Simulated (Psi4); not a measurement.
C2H2F, doublet, at a GFN2-xTB geometry. Base run: CAM-B3LYP/aug-cc-pVDZ (Psi4).

Geometry (Å):
```xyz
5

C      0.0383     0.3775    -0.0020
C      1.2394    -0.0869    -0.0373
F     -1.0733    -0.3817     0.0333
H     -0.2478     1.4373     0.0043
H      2.2417     0.2544    -0.0684
```
Charge 0, spin multiplicity 2.
Orbitals are unrestricted.
All else is at Psi4's defaults (density fitting).
Base energy -177.08619 Eh.

Variants of this job, named by their change:

```
change                         ΔE vs base (eV)  <S^2>  SCF cycles  dipole (D)
-----------------------------  ---------------  -----  ----------  ----------
base                                      0.00  0.761          11        1.96
charge = 0; multiplicity = 6             15.15  8.759          18        3.16
charge = 0; multiplicity = 4              4.63  3.758           9        1.72
charge = 1; multiplicity = 3             10.77  2.006           9           -
charge = 1; multiplicity = 1             10.69  0.000           9           -
charge = -1; multiplicity = 1                …  0.000          10           -
charge = 2; multiplicity = 2                 …  0.761          10           -
```

Task: What belongs in the gaps?

Result: 
- charge = -1; multiplicity = 1, ΔE vs base (eV): -0.97
- charge = 2; multiplicity = 2, ΔE vs base (eV): 30.40

Open shells are given as the SCF converged; they aren't shown to be the lowest states, and a large step between rows can be another state.

All states are at the same geometry, so the differences are vertical. Another spin state of an ion may lie lower. Anions depend strongly on diffuse functions, and one that lies above the neutral species isn't bound at this level. A row whose <S^2> is well above S(S+1) is a mixture of spin states.
